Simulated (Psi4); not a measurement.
# H2MgS (SMILES [MgH][SH]), run twice

Wanted: a single-point energy of H2MgS, SCS-MP2/def2-TZVPP.

The results are computed with Psi4 1.11.

## Step 1: The structure to begin with

H2MgS has 4 atoms, charge 0, and is taken as a singlet. SMILES: `[MgH][SH]`. Geometry: relaxed at PBE0-D4/def2-TZVP.

Bond lengths: Mg1–S2 2.296 Å, Mg1–H3 1.694 Å, S2–H4 1.345 Å. Angles: Mg1–S2–H4 92.9°, S2–Mg1–H3 179.4°.

## Step 2: First attempt

File input.dat:

```
memory 1600 mb

molecule {
  0 1
  Mg    -0.036000    -0.777000     0.271800
  S     -0.566100     1.000300    -1.081300
  H      0.342700    -2.097900     1.261800
  H      0.314900     1.814400    -0.472700
  symmetry c1
}

set {
  basis       def2-TZVPP
  scf_type    pk
  freeze_core true
  mp2_type    df
  maxiter     2
}

result, w = energy("scs-mp2", return_wfn=True)
print_variables()
```

Command:

```
$ psi4 -i input.dat -o output.dat -n 1
```

output.dat:

```text
Psi4 1.11 release

   => Loading Basis Set <=

    Name: DEF2-TZVPP
    Role: ORBITAL
    Keyword: BASIS

         ---------------------------------------------------------
                                   SCF
                              RHF Reference
                        1 Threads,   1525 MiB Core
         ---------------------------------------------------------

  ==> Geometry <==

    Molecular point group: c1
    Full point group: C1

    Geometry (in Angstrom), charge = 0, multiplicity = 1:

[... 84 lines left out ...]
                        Total Energy        Delta E     RMS |[F,P]|

   @RHF iter SAD:  -597.68419945366531   -5.97684e+02   0.00000e+00
   @RHF iter   1:  -598.29505468770628   -6.10855e-01   3.20114e-03 ADIIS/DIIS
   @RHF iter   2:  -598.33809344594692   -4.30388e-02   1.30997e-03 ADIIS/DIIS

PsiException: Could not converge SCF iterations in 2 iterations.

  Failed to converge.

psi4.driver.p4util.exceptions.SCFConvergenceError: Could not converge SCF iterations in 2 iterations.

Printing out the relevant lines from the Psithon --> Python processed input file:
    core.set_global_option("BASIS", "def2-TZVPP")
    core.set_global_option("SCF_TYPE", "pk")
    core.set_global_option("FREEZE_CORE", "true")
    core.set_global_option("MP2_TYPE", "df")
    core.set_global_option("MAXITER", 2)
--> result, w = energy("scs-mp2", return_wfn=True)
    print_variables()

!-----------------------------------------------------!
!                                                     !
!  Could not converge SCF iterations in 2 iterations. !
!                                                     !
!-----------------------------------------------------!

    Psi4 run time: 0:00:01.68
```

Wall time 2.9 s (1 thread of Intel Xeon 6975P-C (Granite Rapids), shared host); peak memory 0.4 GiB.

## Step 3: What went wrong

The run stopped without converging.

The log says `Could not converge SCF iterations in 2 iterations.`. The cause is that the iteration cap is too low for convergence. To mend it: SCF iteration cap at its default in place of 2.

## Step 4: Try two

File h2mgs.in:

```
memory 1.6 GB

molecule mol {
  Mg    -0.036000    -0.777000     0.271800
  S     -0.566100     1.000300    -1.081300
  H      0.342700    -2.097900     1.261800
  H      0.314900     1.814400    -0.472700
  symmetry c1
}

set {
  basis       def2-TZVPP
  scf_type    pk
  freeze_core true
  mp2_type    df
}

e, wfn = energy('scs-mp2', return_wfn=True)
```

Command:

```
$ psi4 -n 1 h2mgs.in h2mgs.out
```

h2mgs.out:

```text
Psi4 1.11 release

   => Loading Basis Set <=

    Name: DEF2-TZVPP
    Role: ORBITAL
    Keyword: BASIS

         ---------------------------------------------------------
                                   SCF
                              RHF Reference
                        1 Threads,   1525 MiB Core
         ---------------------------------------------------------

  ==> Geometry <==

    Molecular point group: c1
    Full point group: C1

    Geometry (in Angstrom), charge = 0, multiplicity = 1:

[... 87 lines left out ...]
   @RHF iter   1:  -598.29505468770628   -6.10855e-01   3.20114e-03 DIIS/ADIIS
[... 4 lines left out ...]
   @RHF iter   6:  -598.34525525751940   -3.91498e-06   3.03426e-06 DIIS
[... 4 lines left out ...]
   @RHF iter  11:  -598.34525541792243   -2.16005e-12   2.74537e-09 DIIS
[... 34 lines left out ...]
    One-Electron Energy =                -948.3738713950551755
[... 18 lines left out ...]
 Dipole Z            :         -1.2325155            1.6156548            0.3831393
[... 87 lines left out ...]
  LS_THC_WEIGHTS_TOLERANCE      => (empty)
[... 54 lines left out ...]
  R_CONVERGENCE                 => (empty)
[... 41 lines left out ...]
	Computing MP2 energy using SCF MOs (Canonical MP2)...
	==============================================================================
	Nuclear Repulsion Energy (a.u.)    :    58.88120530044808
	SCF Energy (a.u.)                  :  -598.34525541792243
	REF Energy (a.u.)                  :  -598.34525541792243
	Alpha-Alpha Contribution (a.u.)    :    -0.02248000130867
	Alpha-Beta Contribution (a.u.)     :    -0.17759888517550
	Beta-Beta Contribution (a.u.)      :    -0.02248000130867
	Scaled_SS Correlation Energy (a.u.):    -0.01498666753911
	Scaled_OS Correlation Energy (a.u.):    -0.21311866221060
	SCS-MP2 Total Energy (a.u.)        :  -598.57336074767204
	SOS-MP2 Total Energy (a.u.)        :  -598.55837408013304
	SCSN-MP2 Total Energy (a.u.)       :  -598.42438502252901
	SCS-MP2-VDW Total Energy (a.u.)    :  -598.59506199225575
	SOS-PI-MP2 Total Energy (a.u.)     :  -598.59389385716815
	MP2 Correlation Energy (a.u.)      :    -0.22255888779285
	MP2 Total Energy (a.u.)            :  -598.56781430571527
	==============================================================================

	total time  =          2 seconds =       0.03 minutes

    Psi4 run time: 0:00:05.05
```

It took 6.6 s on 1 thread of Intel Xeon 6975P-C (Granite Rapids), shared host; peak memory 0.61 GiB.

## Step 5: Summary of results

Level: SCS-MP2/def2-TZVPP.

| quantity | value |
| --- | --- |
| total energy | -598.57336 Eh |
| HOMO energy (Hartree–Fock orbitals) | -9.78 eV |
| LUMO energy (Hartree–Fock orbitals) | 1.34 eV |
| HOMO–LUMO gap (Hartree–Fock orbitals) | 11.12 eV |
| correlation energy (10 core orbitals frozen) | -228.1 mEh |
